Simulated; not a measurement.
**Worked example: the barrier**

An elementary step of CH4FNO2, closed shell (CH₃NO₂ ([NH2][C]([O])[OH]) + HF → CH₃NO₂ ([NH][C]([OH])[OH]) + HF; bonds formed: H1–F7, O5–H6; bonds broken: H1–N2, H6–F7). “Start” is the structure reached by relaxing down from the saddle towards the reactants; PBE0-D4/def2-TZVP structures. The saddle:

H1  (0.216, -1.165, 0.949)
N2  (0.335, -0.928, -0.274)
C3  (-0.024, 0.296, -0.439)
O4  (-0.020, 0.882, -1.623)
O5  (-0.411, 1.024, 0.562)
H6  (-0.346, 0.397, 1.390)
F7  (-0.054, -0.855, 2.036)
H8  (0.627, -1.442, -1.089)
H9  (-0.324, 1.792, -1.511)
(Å)

Basis: def2-TZVPP and def2-QZVPP; cores frozen in the correlated methods.

Energies in eV:

| quantity | saddle | start |
| --- | --- | --- |
| Hartree–Fock, triple zeta (X = 3) | -9359.97244 | -9361.15717 |
| Hartree–Fock, quadruple zeta (X = 4) | -9360.38997 | -9361.57841 |
| MP2 correlation, X = 3 | -30.52592 | -30.12585 |
| MP2 correlation, X = 4 | -32.98948 | -32.58878 |
| CCSD(T) correlation, X = 3 | -31.89168 | -31.50299 |

Task: Work out the barrier at the basis limit: extrapolate Hartree–Fock as E(X) = E∞ + A exp(−7.88 √X) and the MP2 correlation as E(X) = E∞ + B X^−2.97 (the exponents that Neese and Valeev fitted for def2-TZVPP and QZVPP), then add CCSD(T) − MP2 in triple zeta.

Result: Each step is linear, so take the differences first (saddle − start): Hartree–Fock 1.18473 (X = 3) and 1.18844 (X = 4); MP2 correlation -0.40007 and -0.40070; CCSD(T) correlation -0.38869.
Two points give E∞ = E(4) + w [E(4) − E(3)], with w = 1/(exp(7.88 (2 − √3)) − 1) = 0.1377 for Hartree–Fock and w = 1/((4/3)^2.97 − 1) = 0.7407 for the correlation.
Hartree–Fock: 1.18844 + 0.1377 × 0.00371 = 1.1890 eV.
MP2 correlation: -0.40070 + 0.7407 × (-0.00063) = -0.4012 eV.
CCSD(T) − MP2: -0.38869 − (-0.40007) = 0.0114 eV.
Sum: 1.1890 + (-0.4012) + 0.0114 = 0.7992 eV, or 18.43 kcal/mol. Plain CCSD(T) in triple zeta gives 0.7960 eV, so the larger basis shifts the result by 0.0032 eV.

The T1 diagnostic stays at or below 0.014.

Labels in which every atom is bracketed show which atoms are joined, not bond orders.

For scale, one of the runs: CCSD(T)/def2-TZVPP, 211 basis functions, launched by `dft run in.yaml --threads 4 --pin off --events-out ev --progress --plain --max-ram 9574MiB`. Time: 89 s of wall clock on 4 CPU threads of an Arm Neoverse V1; the host was shared. Peak host memory: 3.4 GiB.
